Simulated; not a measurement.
Volume per atom (Å³/atom) of solids drawn from the class of halides, at two levels: LDA (PAW), and PBEsol (PAW).

```csv
solid,LDA,PBEsol,shift (%)
"BeCl2 (Ibam, No. 72)",20.22,25.84,+28
"CdCl2 (R-3m, No. 166)",23.22,26.35,+13.5
"CdBr2 (P6₃mc, No. 186)",26.98,29.84,+10.6
"SnCl2 (Pnma, No. 62)",23.86,25.59,+7.3
"GaI3 (P2₁/c, No. 14)",36.45,40.54,+11.2
"HfCl4 (P2/c, No. 13)",24.96,30.45,+22
rutile MnF2,12.17,12.85,+5.6
"SnF4 (I4/mmm, No. 139)",12.36,13.79,+11.6
"AlCl3 (C2/m, No. 12)",21.00,24.19,+15.2
```

The shifts run from +5.6 % to +28 %, with a median of +11.6 %.

Over all 9 rows PBEsol is the larger in 9.

Database compounds that came out metallic weren't drawn.

The program's runs of these crystals have no spin polarisation, but for rutile MnF2.

Density-functional runs with spin start from opposed moments for rutile MnF2.

Spin–orbit coupling is left out, also for the solids with elements from indium on (SnCl2, GaI3, HfCl4, SnF4); its size isn't shown.

The program's density-functional and Hartree–Fock values are scalar-relativistic unless marked +SOC, with PAW data made under PBE.
